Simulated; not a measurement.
# triplet C5H10S at 6 levels

We compute a comparison of 6 runs (UHF/STO-3G, U-r2SCAN/6-31G*, UPBE/6-31G*, USVWN5/6-31G*, UCCSD/6-31G*, UCCSD(T)/6-31G*) of triplet C5H10S. 

The results are computed with an electronic-structure code.

29 further runs of the same task are left out: 29 set aside as unsound or not needed. Runs told in other sessions of the task aren't counted.

### 1 Starting point

C5H10S: 16 atoms, total charge 0, spin state triplet. SMILES of the parent species: `C1CCSCC1`. Geometry: relaxed at PBE0-D4/def2-TZVP. This is one conformer, not always the lowest. That shape belongs to the parent species and isn't relaxed for this state.

Bond lengths: C1–C2 1.523 Å, C2–C3 1.518 Å, C3–S4 1.805 Å, S4–C5 1.805 Å, C1–C6 1.523 Å, C5–C6 1.518 Å, C1–H7 1.094 Å, C1–H8 1.098 Å, C2–H9 1.095 Å, C2–H10 1.096 Å, C3–H11 1.092 Å, C3–H12 1.095 Å, C5–H13 1.095 Å, C5–H14 1.092 Å, C6–H15 1.096 Å, C6–H16 1.095 Å. Some angles: C1–C2–C3 112.6°, C2–C1–C6 113.2°, C2–C3–S4 112.7°, C3–S4–C5 98.0°, S4–C5–C6 112.7°, C1–C6–C5 112.6°, C1–C2–H9 109.7°, C1–C2–H10 109.5°, C3–C2–H9 109.0°, C3–C2–H10 108.9°.

### 2 The energy at UHF/STO-3G (run 1)

Contents of input.yaml:

```yaml
crystal:
  periodic: [false, false, false]
  atoms:
    - symbol: C
      position_ang: [-0.398760, -0.017830, 1.126410]
    - symbol: C
      position_ang: [1.071790, -0.296150, 0.844950]
    - symbol: C
      position_ang: [1.296880, -0.907950, -0.526420]
    - symbol: S
      position_ang: [0.739300, 0.163020, -1.867850]
    - symbol: C
      position_ang: [-0.957030, 0.410440, -1.303460]
    - symbol: C
      position_ang: [-1.031310, 0.934030, 0.119910]
    - symbol: H
      position_ang: [-0.506890, 0.391650, 2.134830]
    - symbol: H
      position_ang: [-0.950800, -0.966620, 1.117870]
    - symbol: H
      position_ang: [1.643940, 0.634730, 0.917590]
    - symbol: H
      position_ang: [1.467470, -0.976990, 1.606950]
    - symbol: H
      position_ang: [2.358650, -1.083230, -0.711850]
    - symbol: H
      position_ang: [0.786590, -1.874030, -0.605850]
    - symbol: H
      position_ang: [-1.504860, -0.533680, -1.395820]
    - symbol: H
      position_ang: [-1.401590, 1.116260, -2.008200]
    - symbol: H
      position_ang: [-2.082070, 1.099260, 0.383240]
    - symbol: H
      position_ang: [-0.531290, 1.907100, 0.167690]
basis:
  gaussian: {orbitals: STO-3G}
magnetization: {spin_polarized: true, initial_magnetization: 2}
hamiltonian: {xc: hf}
accuracy: high
output: {orbitals: {seedname: orbitals}}
```

Run with:

```console
dft run input.yaml --threads 1 --pin off --max-ram 3480MiB --events-out events.jsonl --progress --plain --runs-dir runs
```

The log of the run:

```text
Warning: RAYON_NUM_THREADS=1 ignored (pool sized by the plan → 1); use --threads N
Functional definition: HF
  name "HF"
  exchange = exact_x
  correlation = 0
1016 factors; integrals over basis functions are off by at most 2.8e-9 eV
mean field evaluation 1: about -15937.9448 eV, gradient 1.3e1 eV
mean field evaluation 2: about -15938.4245 eV, gradient 1.3e1 eV
mean field evaluation 4: about -15940.2743 eV, gradient 1.1e0 eV
mean field evaluation 8: about -15940.3018 eV, gradient 2.9e-2 eV
mean field evaluation 16: about -15940.3008 eV, gradient 2.6e-3 eV
mean field evaluation 32: about -15939.8642 eV, gradient 2.5e0 eV
mean field evaluation 64: about -15940.4031 eV, gradient 2.6e-3 eV
mean field evaluation 96: about -15939.2770 eV, gradient 1.4e-1 eV
mean field -15940.40276811 eV, -585.7989969350 hartree, gradient 2.4e-8 eV, S^2 2.017968; 1 other end points of the search recorded, 0 dependent functions left out
reference -15940.40276811 eV, -585.7989969350 hartree; 29, 27 occupied and 15, 17 virtual orbitals, 1016 factors
Total energy: -15940.40276811 eV, -585.7989969350 hartree
```

Run time: 2.8 s. Hardware: 1 thread of Arm Neoverse V1, shared host; peak memory 0.14 GiB.

### 3 The energy at U-r2SCAN/6-31G(d) (spherical functions) (run 2)

Contents of job.yaml:

```yaml
basis:
  gaussian: {orbitals: 6-31G_st_-spherical.json}
crystal:
  periodic: [false, false, false]
  atoms:
    - {symbol: C, position_ang: [-0.398760, -0.017830, 1.126410]}
    - {symbol: C, position_ang: [1.071790, -0.296150, 0.844950]}
    - {symbol: C, position_ang: [1.296880, -0.907950, -0.526420]}
    - {symbol: S, position_ang: [0.739300, 0.163020, -1.867850]}
    - {symbol: C, position_ang: [-0.957030, 0.410440, -1.303460]}
    - {symbol: C, position_ang: [-1.031310, 0.934030, 0.119910]}
    - {symbol: H, position_ang: [-0.506890, 0.391650, 2.134830]}
    - {symbol: H, position_ang: [-0.950800, -0.966620, 1.117870]}
    - {symbol: H, position_ang: [1.643940, 0.634730, 0.917590]}
    - {symbol: H, position_ang: [1.467470, -0.976990, 1.606950]}
    - {symbol: H, position_ang: [2.358650, -1.083230, -0.711850]}
    - {symbol: H, position_ang: [0.786590, -1.874030, -0.605850]}
    - {symbol: H, position_ang: [-1.504860, -0.533680, -1.395820]}
    - {symbol: H, position_ang: [-1.401590, 1.116260, -2.008200]}
    - {symbol: H, position_ang: [-2.082070, 1.099260, 0.383240]}
    - {symbol: H, position_ang: [-0.531290, 1.907100, 0.167690]}
magnetization: {spin_polarized: true, initial_magnetization: 2}
hamiltonian: {xc: {name: r2SCAN}}
accuracy: high
output: {orbitals: {seedname: orbitals}}
```

The basis set 6-31G* is read from a file made from the Basis Set Exchange's data (not shown).

Run with:

```console
dft run job.yaml --threads 1 --pin off --max-ram 3480MiB --events-out events.jsonl --progress --plain --runs-dir runs
```

The log of the run:

```text
Warning: RAYON_NUM_THREADS=1 ignored (pool sized by the plan → 1); use --threads N
Functional definition: r2SCAN
  name "r2SCAN"
  parameter k0 = 0.174
  parameter k1 = 0.065
  parameter a1 = 4.9479
  exchange = r2scan_x(k0 = k0, k1 = k1, a1 = a1)
  correlation = r2scan_c
2807 factors; integrals over basis functions are off by at most 4.1e-9 eV
mean field evaluation 1: about -16163.5019 eV, gradient 4.6e1 eV
mean field evaluation 2: about -16143.5276 eV, gradient 7.4e1 eV
mean field evaluation 4: about -16173.8823 eV, gradient 3.1e0 eV
mean field evaluation 8: about -16173.9243 eV, gradient 1.1e-1 eV
mean field evaluation 16: about -16173.9243 eV, gradient 7.5e-5 eV
mean field evaluation 32: about -16172.8009 eV, gradient 5.5e-3 eV
mean field -16173.92433168 eV, -594.3807561095 hartree, gradient 5.6e-8 eV, S^2 2.004601; 1 other end points of the search recorded, 0 dependent functions left out
reference -16173.92433315 eV, -594.3807561636 hartree; 29, 27 occupied and 79, 81 virtual orbitals, 2807 factors
Total energy: -16173.92433315 eV, -594.3807561636 hartree
```

It took 64 s on 1 thread of Arm Neoverse V1, shared host; peak memory 0.68 GiB.

Runs 3 to 4 aren't shown in full; the table further down has their settings and results.

### 4 The energy at UCCSD/6-31G(d) (spherical functions) (run 5)

Edit input.yaml of step 2 so:

```diff
@@ -36,6 +36,6 @@
 basis:
-  gaussian: {orbitals: STO-3G}
+  gaussian: {orbitals: 6-31G_st_-spherical.json}
+correlation: {method: ccsd, frozen_orbitals: {C: 1, H: 0, S: 5}}
+accuracy: high
 magnetization: {spin_polarized: true, initial_magnetization: 2}
-hamiltonian: {xc: hf}
-accuracy: high
-output: {orbitals: {seedname: orbitals}}
+scf: {omitted_lower_state_checks: [cluster_reference, increment]}
```

The basis set 6-31G* is read from a file made from the Basis Set Exchange's data (not shown).

Run with:

```console
dft run input.yaml --threads 1 --pin off --max-ram 3480MiB --events-out events.jsonl --progress --plain --runs-dir runs
```

The log of the run:

```text
Warning: RAYON_NUM_THREADS=1 ignored (pool sized by the plan → 1); use --threads N
[... 4 set-up lines as earlier in the session ...]
these checks for a lower state are left out or cut short: cluster_reference, increment
2807 factors; integrals over basis functions are off by at most 4.1e-9 eV
mean field evaluation 1: about -16118.7106 eV, gradient 2.1e1 eV
mean field evaluation 2: about -16118.7171 eV, gradient 2.1e1 eV
mean field evaluation 4: about -16122.1060 eV, gradient 3.5e0 eV
mean field evaluation 8: about -16122.2182 eV, gradient 2.7e-3 eV
mean field evaluation 16: about -16122.1865 eV, gradient 8.3e-1 eV
mean field -16122.21816615 eV, -592.4805895740 hartree, gradient 2.0e-8 eV, S^2 2.016898; 2 other end points of the search recorded, 0 dependent functions left out
10 core orbitals not correlated: weight in the atoms' cores, before any rotation towards them, 1.000 or more for the frozen orbitals, at most 0.000 for the correlated occupied ones
reference -16122.21816615 eV, -592.4805895740 hartree; 19, 17 occupied and 79, 81 virtual orbitals, 2807 factors
second order -20.63301039 eV of doubles, -0.00000000 eV of singles
cycle   1  -21.79849985 eV  change    -1.2e0 eV  update   1.1e-1
cycle   2  -22.45317642 eV  change   -6.5e-1 eV  update   3.2e-2
cycle   3  -22.57040700 eV  change   -1.2e-1 eV  update   1.5e-2
cycle   4  -22.57123333 eV  change   -8.3e-4 eV  update   5.4e-3
cycle   5  -22.57097124 eV  change    2.6e-4 eV  update   2.8e-3
cycle   6  -22.57043302 eV  change    5.4e-4 eV  update   1.2e-3
cycle   7  -22.57031738 eV  change    1.2e-4 eV  update   5.7e-4
cycle   8  -22.57043231 eV  change   -1.1e-4 eV  update   3.3e-4
cycle   9  -22.57044454 eV  change   -1.2e-5 eV  update   2.2e-4
cycle  10  -22.57043901 eV  change    5.5e-6 eV  update   1.3e-4
cycle  11  -22.57050847 eV  change   -6.9e-5 eV  update   6.2e-5
cycle  12  -22.57048039 eV  change    2.8e-5 eV  update   3.0e-5
cycle  13  -22.57047829 eV  change    2.1e-6 eV  update   1.0e-5
cycle  14  -22.57046842 eV  change    9.9e-6 eV  update   4.4e-6
cycle  15  -22.57046560 eV  change    2.8e-6 eV  update   1.9e-6
cycle  16  -22.57046530 eV  change    2.9e-7 eV  update   9.4e-7
cycle  17  -22.57046563 eV  change   -3.3e-7 eV  update   4.1e-7
cycle  18  -22.57046566 eV  change   -3.3e-8 eV  update   2.1e-7
cycle  19  -22.57046565 eV  change    1.5e-8 eV  update   1.0e-7
cycle  20  -22.57046561 eV  change    4.0e-8 eV  update   6.0e-8
cycle  21  -22.57046559 eV  change    1.8e-8 eV  update   4.1e-8
cycle  22  -22.57046558 eV  change    8.4e-9 eV  update   3.2e-8
cycle  23  -22.57046569 eV  change   -1.1e-7 eV  update   1.0e-7
cycle  24  -22.57046569 eV  change  -6.5e-10 eV  update   2.8e-8
cycle  25  -22.57046569 eV  change   -1.9e-9 eV  update   1.3e-8
cycle  26  -22.57046569 eV  change   -1.1e-9 eV  update   8.9e-9
cycle  27  -22.57046569 eV  change   -1.4e-9 eV  update   5.8e-9
cycle  28  -22.57046569 eV  change  -4.7e-10 eV  update   3.4e-9
Total energy: -16144.78863184 eV, -593.3100388894 hartree
Checks for a lower state left out: cluster_reference, increment
```

It took 4.2 min on 1 thread of Arm Neoverse V1, shared host; peak memory 2.2 GiB.

### 5 A single-point energy at UCCSD(T)/6-31G(d) (spherical functions) (run 6)

Contents of molecule.yaml:

```yaml
basis:
  gaussian: {orbitals: 6-31G_st_-spherical.json}
crystal:
  periodic: [false, false, false]
  atoms:
    - {symbol: C, position_ang: [-0.398760, -0.017830, 1.126410]}
    - {symbol: C, position_ang: [1.071790, -0.296150, 0.844950]}
    - {symbol: C, position_ang: [1.296880, -0.907950, -0.526420]}
    - {symbol: S, position_ang: [0.739300, 0.163020, -1.867850]}
    - {symbol: C, position_ang: [-0.957030, 0.410440, -1.303460]}
    - {symbol: C, position_ang: [-1.031310, 0.934030, 0.119910]}
    - {symbol: H, position_ang: [-0.506890, 0.391650, 2.134830]}
    - {symbol: H, position_ang: [-0.950800, -0.966620, 1.117870]}
    - {symbol: H, position_ang: [1.643940, 0.634730, 0.917590]}
    - {symbol: H, position_ang: [1.467470, -0.976990, 1.606950]}
    - {symbol: H, position_ang: [2.358650, -1.083230, -0.711850]}
    - {symbol: H, position_ang: [0.786590, -1.874030, -0.605850]}
    - {symbol: H, position_ang: [-1.504860, -0.533680, -1.395820]}
    - {symbol: H, position_ang: [-1.401590, 1.116260, -2.008200]}
    - {symbol: H, position_ang: [-2.082070, 1.099260, 0.383240]}
    - {symbol: H, position_ang: [-0.531290, 1.907100, 0.167690]}
magnetization: {spin_polarized: true, initial_magnetization: 2}
correlation: {method: ccsd_t, frozen_orbitals: {C: 1, H: 0, S: 5}}
accuracy: high
scf: {omitted_lower_state_checks: [cluster_reference, increment]}
```

The basis set 6-31G* is read from a file made from the Basis Set Exchange's data (not shown).

Run with:

```console
dft run molecule.yaml --threads 1 --pin off --max-ram 3480MiB --events-out events.jsonl --progress --plain --runs-dir runs
```

The log of the run:

```text
Warning: RAYON_NUM_THREADS=1 ignored (pool sized by the plan → 1); use --threads N
[... 4 set-up lines as earlier in the session ...]
these checks for a lower state are left out or cut short: cluster_reference, increment
2807 factors; integrals over basis functions are off by at most 4.1e-9 eV
mean field evaluation 1: about -16118.7106 eV, gradient 2.1e1 eV
mean field evaluation 2: about -16118.7171 eV, gradient 2.1e1 eV
mean field evaluation 4: about -16122.1060 eV, gradient 3.5e0 eV
mean field evaluation 8: about -16122.2182 eV, gradient 2.7e-3 eV
mean field evaluation 16: about -16122.1865 eV, gradient 8.3e-1 eV
mean field -16122.21816615 eV, -592.4805895740 hartree, gradient 2.0e-8 eV, S^2 2.016898; 2 other end points of the search recorded, 0 dependent functions left out
10 core orbitals not correlated: weight in the atoms' cores, before any rotation towards them, 1.000 or more for the frozen orbitals, at most 0.000 for the correlated occupied ones
reference -16122.21816615 eV, -592.4805895740 hartree; 19, 17 occupied and 79, 81 virtual orbitals, 2807 factors
second order -20.63301039 eV of doubles, -0.00000000 eV of singles
cycle   1  -21.79849985 eV  change    -1.2e0 eV  update   1.1e-1
cycle   2  -22.45317642 eV  change   -6.5e-1 eV  update   3.2e-2
cycle   3  -22.57040700 eV  change   -1.2e-1 eV  update   1.5e-2
cycle   4  -22.57123333 eV  change   -8.3e-4 eV  update   5.4e-3
cycle   5  -22.57097124 eV  change    2.6e-4 eV  update   2.8e-3
cycle   6  -22.57043302 eV  change    5.4e-4 eV  update   1.2e-3
cycle   7  -22.57031738 eV  change    1.2e-4 eV  update   5.7e-4
cycle   8  -22.57043231 eV  change   -1.1e-4 eV  update   3.3e-4
cycle   9  -22.57044454 eV  change   -1.2e-5 eV  update   2.2e-4
cycle  10  -22.57043901 eV  change    5.5e-6 eV  update   1.3e-4
cycle  11  -22.57050847 eV  change   -6.9e-5 eV  update   6.2e-5
cycle  12  -22.57048039 eV  change    2.8e-5 eV  update   3.0e-5
cycle  13  -22.57047829 eV  change    2.1e-6 eV  update   1.0e-5
cycle  14  -22.57046842 eV  change    9.9e-6 eV  update   4.4e-6
cycle  15  -22.57046560 eV  change    2.8e-6 eV  update   1.9e-6
cycle  16  -22.57046530 eV  change    2.9e-7 eV  update   9.4e-7
cycle  17  -22.57046563 eV  change   -3.3e-7 eV  update   4.1e-7
cycle  18  -22.57046566 eV  change   -3.3e-8 eV  update   2.1e-7
cycle  19  -22.57046565 eV  change    1.5e-8 eV  update   1.0e-7
cycle  20  -22.57046561 eV  change    4.0e-8 eV  update   6.0e-8
cycle  21  -22.57046559 eV  change    1.8e-8 eV  update   4.1e-8
cycle  22  -22.57046558 eV  change    8.4e-9 eV  update   3.2e-8
cycle  23  -22.57046569 eV  change   -1.1e-7 eV  update   1.0e-7
cycle  24  -22.57046569 eV  change  -6.5e-10 eV  update   2.8e-8
cycle  25  -22.57046569 eV  change   -1.9e-9 eV  update   1.3e-8
cycle  26  -22.57046569 eV  change   -1.1e-9 eV  update   8.9e-9
cycle  27  -22.57046569 eV  change   -1.4e-9 eV  update   5.8e-9
cycle  28  -22.57046569 eV  change  -4.7e-10 eV  update   3.4e-9
perturbative correction -0.73533726 eV, -0.0270231457 hartree
Total energy: -16145.52396910 eV, -593.3370620351 hartree
Checks for a lower state left out: cluster_reference, increment
```

Wall time 5.9 min (1 thread of Arm Neoverse V1, shared host); peak memory 2.2 GiB.

### 6 Overview of the runs

| run | level | frozen core orbitals | energy (Eh) | HOMO energy (eV) | ⟨S²⟩ | wall time |
| --- | --- | --- | --- | --- | --- | --- |
| 1 | UHF/STO-3G | – | -585.798997 | 0.89 | 2.018 | 2.8 s |
| 2 | U-r2SCAN/6-31G* (spherical functions) | – | -594.380756 | -0.14 | 2.005 | 64 s |
| 3 | UPBE/6-31G* (spherical functions) | – | -594.083622 | 0.07 | 2.002 | 34 s |
| 4 | USVWN5/6-31G* (spherical functions) | – | -591.303020 | 0.07 | 2.001 | 22 s |
| 5 | UCCSD/6-31G* (spherical functions) | 10 | -593.310039 | – | 2.017 | 4.2 min |
| 6 | UCCSD(T)/6-31G* (spherical functions) | 10 | -593.337062 | – | 2.017 | 5.9 min |

### 7 What came out

| quantity | value |
| --- | --- |
| run 6: total energy | -593.33706 Eh |
| run 6: correlation energy (10 core orbitals frozen) | -856.5 mEh |
| run 6: (T) correction | -27.02 mEh |
| run 6: ⟨S²⟩ of the reference determinant | 2.017 |
| run 6: T1 diagnostic | 0.013 |

What this shows: Totals of different functionals can't be ranked against each other. In run 1 the basis is minimal, so the values are rough. All runs together took 12 min, the longest 5.9 min.
